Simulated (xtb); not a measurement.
C2H2F, quartet, at a GFN2-xTB geometry of the parent state (a state made from the parent by changing its charge; the spin is typed, not shown lowest); GFN0-xTB run with xtb 6.7.1.

The xtb input:
```
$ xtb mol.xyz --gfn 0 --chrg 0 --uhf 3 --json

# file mol.xyz
5

C      0.02235176     0.64734323    -0.01980650
C      1.14806260    -0.07296494    -0.02704209
F     -1.15423518    -0.30467257     0.03842180
H      1.26753555    -1.17115514     0.00255423
H      2.09809485     0.46693855    -0.06725891
```

What the program printed (banner, timings and long lists left out):

```
   ID    Z sym.   atoms
    1    6 C      1, 2
    2    9 F      3
    3    1 H      4, 5

           -------------------------------------------------
          |                Calculation Setup                |
           -------------------------------------------------

           -------------------------------------------------
          |                 G F N 0 - x T B                 |
           -------------------------------------------------

          ...................................................
          :                      SETUP                      :
          :.................................................:
          :  # basis functions                  16          :
          :  # atomic orbitals                  16          :
          :  # shells                           10          :
          :  # electrons                        17          :
          :  electronic temp.          300.0000000     K    :
          :  accuracy                    1.0000000          :
          :  -> integral cutoff          0.2500000E+02      :
          :  -> integral neglect         0.1000000E-07      :
          ...................................................

         :::::::::::::::::::::::::::::::::::::::::::::::::::::
         ::                     SUMMARY                     ::
         :::::::::::::::::::::::::::::::::::::::::::::::::::::
         :: total energy              -8.882199278546 Eh    ::
         :: gradient norm              0.270243425038 Eh/a0 ::
         :: HOMO-LUMO gap              2.388863538265 eV    ::
         ::.................................................::
         :: H0 energy                 -8.937019116509 Eh    ::
         :: repulsion energy           0.084087573332 Eh    ::
         :: electrostat energy        -0.025403148663 Eh    ::
         :: -> Gsolv                   0.000000000000 Eh    ::
         ::    -> Gsasa                0.000000000000 Eh    ::
         ::    -> Gshift               0.000000000000 Eh    ::
         :: dispersion energy         -0.000580064821 Eh    ::
         :: short-range corr.         -0.003284521885 Eh    ::
         :: add. restraining           0.000000000000 Eh    ::
         :: total charge               0.000000000000 e     ::
         :::::::::::::::::::::::::::::::::::::::::::::::::::::

           -------------------------------------------------
          |                Property Printout                |
           -------------------------------------------------

    * Orbital Energies and Occupations

         #    Occupation            Energy/Eh            Energy/eV
      -------------------------------------------------------------
         1        2.0000           -0.8012794             -21.8039
         2        2.0000           -0.6316681             -17.1886
         3        2.0000           -0.5729579             -15.5910
         4        2.0000           -0.5323966             -14.4873
         5        2.0000           -0.4776873             -12.9985
         6        2.0000           -0.4628266             -12.5942
         7        2.0000           -0.4467212             -12.1559
         8        1.0000           -0.4254759             -11.5778
         9        1.0000           -0.4055014             -11.0343
        10        1.0000           -0.2549676              -6.9380 (HOMO)
        11                         -0.1671785              -4.5492 (LUMO)
        12                         -0.1280176              -3.4835
        13                         -0.0919777              -2.5028
        14                          0.1974833               5.3738
        15                          0.3109737               8.4620
        16                          0.4563538              12.4180
      -------------------------------------------------------------
                  HL-Gap            0.0877891 Eh            2.3889 eV
             Fermi-level            0.0000000 Eh            0.0000 eV

     #   Z          covCN         q      C6AA      α(0)
     1   6 C        1.745     0.138    28.407     8.611
     2   6 C        2.830    -0.282    37.724    10.033
     3   9 F        0.768    -0.196    11.242     3.862
     4   1 H        0.922     0.181     1.200     1.713
     5   1 H        0.924     0.159     1.331     1.804

 Mol. C6AA /au·bohr⁶  :        287.262617
 Mol. C8AA /au·bohr⁸  :       6864.149940
 Mol. α(0) /au        :         26.023082

Wiberg/Mayer (AO) data.
largest (>0.10) Wiberg bond orders for each atom

 ---------------------------------------------------------------------------
     #   Z sym  total        # sym  WBO       # sym  WBO       # sym  WBO
 ---------------------------------------------------------------------------
     1   6 C    2.601 --     3 F    1.383     2 C    1.178
     2   6 C    3.317 --     1 C    1.178     5 H    0.964     4 H    0.939
                             3 F    0.236
     3   9 F    1.665 --     1 C    1.383     2 C    0.236
     4   1 H    0.990 --     2 C    0.939
     5   1 H    0.997 --     2 C    0.964
 ---------------------------------------------------------------------------

Topologies differ in total number of bonds
Writing topology from bond orders to xtbtopo.mol

 dipole moment from electron density (au)
     X       Y       Z
  -0.9485  -0.6931   0.0447  total (Debye):    2.988

           -------------------------------------------------
          | TOTAL ENERGY               -8.882199278546 Eh   |
          | GRADIENT NORM               0.270243425038 Eh/α |
          | HOMO-LUMO GAP               2.388863538265 eV   |
           -------------------------------------------------

normal termination of xtb
```
